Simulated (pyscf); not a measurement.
A first-order saddle from PySCF, ωB97X-D3(BJ)/def2-SVP:

```
Zn
O 1 1.7824
H 2 0.9634 1 114.09
Cl 1 2.3250 2 137.83 3 179.89
H 4 1.5655 1 66.53 2 -179.88
Cl 5 1.5696 4 147.23 1 -0.10
```
Charge 0, spin multiplicity 1.

Surface: singlet, charge 0. Lowest wavenumbers (cm⁻¹): 612i, 110, 123, 217, 245.

Problem. Name the species on either side of this saddle.

Solution. `[OH][Zn][Cl]` + `[ClH]` ⇌ `[OH][Zn][Cl]` + `[ClH]`, a four-centre exchange read from left to right: Cl–Zn, Cl–H broken and Cl–Zn, Cl–H formed. At ωB97M-D3(BJ)/def2-TZVP it lies +18.3 kJ/mol from the left side and +18.3 kJ/mol from the right (each side as separated species at their lowest minima found). On the reactant side the descent ends in a complex, 29.2 kJ/mol under the separated species and 37.0 kJ/mol under the saddle at ωB97X-D3(BJ)/def2-TZVP. On the product side the descent ends in an adduct with a Cl–Zn contact, 31.0 kJ/mol under the separated species and 38.8 kJ/mol under the saddle at ωB97X-D3(BJ)/def2-TZVP. What is counted as broken (Cl–Zn) persists as a longer contact in the product adduct; parting that adduct is a step of its own. At ωB97X-D3(BJ)/def2-TZVP the barrier from the zero used here is 7.7 kJ/mol. This is the saddle that the search found; another between the same sides may lie lower. Elements up to Kr have no core potential and no relativistic terms here.
